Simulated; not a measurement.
System: HO, charge 0, doublet. HO (SMILES [OH], doublet).
wB97X-D3(BJ)/def2-SVP geometry:
```
O
H 1 0.9785
```
Charge 0, spin multiplicity 2.

Hartree-Fock and CCSD(T) correlation energies in hartree. UHF or UKS for unpaired electrons; spin-orbit terms are left out. Correlated methods leave the cores frozen. No relativity.

```json
[
 {"basis": "cc-pVTZ", "X": "3", "E(HF)": "-75.41887", "E(corr, CCSD(T))": "-0.21880"},
 {"basis": "cc-pVQZ", "X": "4", "E(HF)": "-75.42548", "E(corr, CCSD(T))": "-0.23608"},
 {"basis": "cc-pV5Z", "X": "5", "E(HF)": "-75.42733", "E(corr, CCSD(T))": "withheld"}
]
```

**Question.** Fit E(corr) = E∞ + A/X³ to X = 3 and 4, predict X = 5, and compare with the run.

**Answer.** A = (-0.21880 - (-0.23608))/(1/27 - 1/64) = 0.8070; E∞ = -0.23608 - A/64 = -0.24869; at X = 5, E∞ + A/125 = -0.24223. The run gave -0.24222, 0.01 mEh above the prediction. The same form on X = 4 and 5 gives E∞ = -0.24866, 0.03 mEh above the first estimate.
